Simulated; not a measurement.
One start relaxed at several levels (unnamed code in def2-TZVP; correlated levels with the program's default frozen cores; the program runs unrestricted): formic acid, multiplicity 3.

```xyz
5

O      0.7745    -0.5611    -0.0436
C     -0.4158     0.0225     0.0098
O     -0.6373     1.2136     0.0775
H      1.4678     0.0855    -0.0810
H     -1.1892    -0.7605     0.0374
```
Charge 0, spin multiplicity 3.

MP2 started from a stationary point reached with r2SCANh/def2-TZVP; CCSD(T) started from a stationary point reached with r2SCANh/def2-TZVP. Bonds are judged by distance (1.2 times the sum of covalent radii, 1.32 for bridging hydrogen, 1.5 where pieces are held stiffly; atoms across a flat four-ring of two O, N, S or halogen bridges, and doubly bridged s-block atoms, are not joined).

The multiplicity alone is fixed; the levels may sit in different spatial states.

```csv
level,first stationary point,lowering from it (kcal/mol),final structure,point group,C–O bonds (Å),C–H bonds (Å),O–H bonds (Å),lowest mode (cm⁻¹),"rough cost (core-s, shared machine)"
r2SCANh,minimum,0.0,same bonds,C1,1.343 to 1.378,1.092,0.964,294,200
CAM-B3LYP,minimum,0.0,same bonds,C1,1.343 to 1.371,1.092,0.965,266,200
MP2,minimum,0.0,same bonds,C1,1.356 to 1.371,1.089,0.967,279,200 (from a pre-relaxed start)
CCSD(T),minimum,0.0,same bonds,C1,1.356 to 1.380,1.094,0.968,273,9000 (from a pre-relaxed start)
```

r2SCANh: At this level the state lies 93.6 kcal/mol above the end found at multiplicity 1.
r2SCANh, CAM-B3LYP: At the end point <S²> = 2.01.
CAM-B3LYP: At this level the state lies 98.0 kcal/mol above the end found at multiplicity 1.
MP2: At this level the state lies 111.9 kcal/mol above the end found at multiplicity 1.
MP2, CCSD(T): At the end point <S²> of the reference = 2.01.
CCSD(T): At this level the state lies 102.2 kcal/mol above the end found at multiplicity 1.
